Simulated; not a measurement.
Hexagonal-diamond C (model structure): properties by level of theory

```
level (code)     equilibrium lattice constant a (Å)  lattice parameter c (Å)
---------------  ----------------------------------  -----------------------
LDA                                  2.483                    4.136
PBEsol                          (withheld)                    4.161
PBE-D4                               2.501                    4.164
rVV10                                2.521               (withheld)
HSE06                                2.493                    4.150
```

**Question.** What belongs in the gaps?

**Answer.** 
- PBEsol, equilibrium lattice constant a (Å): 2.499
- rVV10, lattice parameter c (Å): 4.196

The program's density-functional and Hartree–Fock values are scalar-relativistic unless marked +SOC, with PAW data made under PBE.

Computed values are for the static lattice.

A model structure was made by putting elements into a prototype or built by hand; here it ended with the formula and space group of a phase in our tables.
